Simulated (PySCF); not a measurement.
Ethyl vinyl ether, C4H8O.
SMILES with atom numbers: `[CH2:1]=[CH:2][O:3][CH2:4][CH3:5]` (hydrogens: H6, H7 on C1; H8 on C2; H9, H10 on C4; H11, H12, H13 on C5)

Computed with PySCF at wB97X-D/pcSseg-2, non-relativistic, on one gas-phase PBE0-D3(BJ)/def2-TZVP geometry that isn't relaxed in the solvent. The solvent is an IEF-PCM continuum (Bondi radii, 1.10 Å for H, scaled by 1.2). The model holds no explicit solvent molecules, cavitation or dispersion.

Gas phase at wB97X-D/pcSseg-2: HOMO -8.56 eV, LUMO 2.42 eV, dipole 1.01 D.

Problem. What does the continuum do to the energy, the frontier levels and the dipole at wB97X-D/pcSseg-2 in chloroform?

Solution. 
| solvent | ε | E(solvent) − E(gas) (kcal/mol) | polarisation term (kcal/mol) | distortion of the solute (kcal/mol) | HOMO (eV) | LUMO (eV) | dipole (D) |
| --- | --- | --- | --- | --- | --- | --- | --- |
| chloroform | 4.711 | -2.18 | -2.35 | 0.17 | -8.61 | 2.57 | 1.23 |

The first energy column is the sum of the next two and covers electrostatics alone.

Problem. Which radius a makes the point-dipole formula ΔE = −[(ε − 1)/(2ε + 1)]·μ²/a³ give the value in chloroform, with the gas-phase dipole?

Solution. μ = 0.399 au and |ΔE| = 0.00348 Eh give a = 1.34 Å; the farthest nucleus lies 3.28 Å from the centroid of the nuclei, so such a sphere wouldn't even hold the nuclei. The formula assumes a rigid point dipole at the centre of a sphere.

Shape of the structure used: `[CH2:1]=[CH:2][O:3][CH2:4][CH3:5]`: C1–C2–O3–C4 0°, C2–O3–C4–C5 179°.

The pairwise dispersion term of wB97X-D wasn't added to the energies; at a given geometry it leaves orbitals and properties as they are.

Timing: of two timed runs behind this (wB97X-D/pcSseg-2 NMR shielding; inputs of 13 atoms), the shorter needed 87 s of wall time and the longer 94 s, on 2 threads of Intel Xeon at 2.5 GHz. The hosts were shared with other jobs.
